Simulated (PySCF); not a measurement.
Numbering as in the mapped SMILES `[CH3:1][CH2:2][CH2:3][C:4]1=[CH:5][CH2:6]1` (H(Xn): hydrogen on atom n).

Geometry: GFN2-xTB; GIAO shifts from PySCF 2.14.0 with density-fitted response routines, gas phase, non-relativistic, averaged over equivalent atoms.

At mPW1PW91/6-31G (74 basis functions, 11 s wall time on 1 thread of an Arm Neoverse N1, shared host):
```json
{"atoms": "C4", "δ (ppm)": "120.7"}
{"atoms": "C5", "δ (ppm)": "98.3"}
{"atoms": "C3", "δ (ppm)": "32.4"}
{"atoms": "C2", "δ (ppm)": "23.8"}
{"atoms": "C1", "δ (ppm)": "17.1"}
{"atoms": "C6", "δ (ppm)": "6.9"}
{"atoms": "H(C5)", "δ (ppm)": "6.43"}
{"atoms": "H(C3)", "δ (ppm)": "2.58"}
{"atoms": "H(C2)", "δ (ppm)": "2.04"}
{"atoms": "H(C6)", "δ (ppm)": "1.20"}
{"atoms": "H(C1)", "δ (ppm)": "1.20"}
```

Shifts are taken against calculated references (same method and geometry level): ¹³C (201.29 ppm), ¹H (33.11 ppm) vs TMS.

Task: Estimate the result of repeating the calculation with PBE/pcSseg-0.

Result: 
| atoms | δ at PBE/pcSseg-0 | change |
| --- | --- | --- |
| C4 | 129.6 | +8.9 |
| C5 | 108.8 | +10.5 |
| C3 | 35.8 | +3.4 |
| C2 | 25.5 | +1.7 |
| C1 | 19.0 | +1.9 |
| C6 | 9.5 | +2.6 |
| H(C5) | 5.82 | -0.61 |
| H(C3) | 2.33 | -0.25 |
| H(C2) | 1.80 | -0.24 |
| H(C6) | 1.32 | +0.12 |
| H(C1) | 1.21 | +0.01 |

δ = σ(ref) − σ, references computed at the same level: ¹³C (σref 191.09) and ¹H (σref 33.13) against TMS.

The largest change is at C5 (alkene CH). Cost: 74 basis functions, 13 s wall time on 1 thread of an Arm Neoverse N1, shared host. The order of the carbon signals is the same at both levels.
